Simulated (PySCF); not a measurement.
How long do these jobs take?

Single jobs in PySCF with density fitting, those on clusters of several parts including the runs of the parts alone, on shared hosts, each launched as `OMP_NUM_THREADS=1 python cluster_run.py task.json out`; times are rough.

| system (of a reaction: its main species) | parts or species | job | basis functions | threads × CPU | wall time | peak memory (GiB) |
| --- | --- | --- | --- | --- | --- | --- |
| TiSiH6O7 | 1 | excited states, CAM-B3LYP/def2-SVPD, 6 singlets, 2 triplets, polarisability, ionisation by delta-SCF | 267 | 1 × AMD EPYC 7R43 64-Core | 12 min | 1.8 |
| Si(CH3)(SiH3)2SiH2CH3 and 1,3-dimethylimidazolium | 2 | core levels, SCAN, 4 core holes | 355 | 1 × AMD EPYC 7R43 64-Core | 3.4 min | 1.7 |
| boron trifluoride and ethylene | 2 | core levels, SCAN, 3 core holes | 135 | 1 × AMD EPYC 7R43 64-Core | 26 s | 0.46 |
| Si3BH8O5 | 1 | EPR g and hyperfine tensors, BHandHLYP/IGLO-III on B O Si, pcH-1 on H | 422 | 1 × AMD EPYC 7R43 64-Core | 4.6 min | 1.7 |
| boron trichloride and carbon monoxide | 2 | NMR shieldings, PBE0/pcSseg-2, charges and field gradients | 237 | 1 × AMD EPYC 7R43 64-Core | 33 s | 0.94 |

| system (of a reaction: its main species) | parts or species | job | basis functions | threads × CPU |
| --- | --- | --- | --- | --- |
| fluoromethane and bromide | 2 | interaction energy with counterpoise and decomposition, wB97M-D3(BJ)/def2-TZVPD | 161 | 1 × AMD EPYC 7R43 64-Core |
| AlSiH5O2 | 1 | excited states, CAM-B3LYP/def2-SVPD, 6 singlets, 2 triplets, polarisability, ionisation by delta-SCF | 134 | 1 × AMD EPYC 7R43 64-Core |
| silanol and 3 × hydrogen fluoride | 4 | interaction energy with counterpoise and decomposition, PBE0-D3(BJ)/def2-SVPD | 172 | 1 × AMD EPYC 7R43 64-Core |

Q: Estimate wall time and peak memory of the jobs in the second table.

A: fluoromethane and bromide, interaction energy with counterpoise and decomposition: 24 s, 0.65 GiB; AlSiH5O2, excited states: 28 s, 0.59 GiB; silanol and 3 × hydrogen fluoride, interaction energy with counterpoise and decomposition: 29 s, 0.69 GiB.
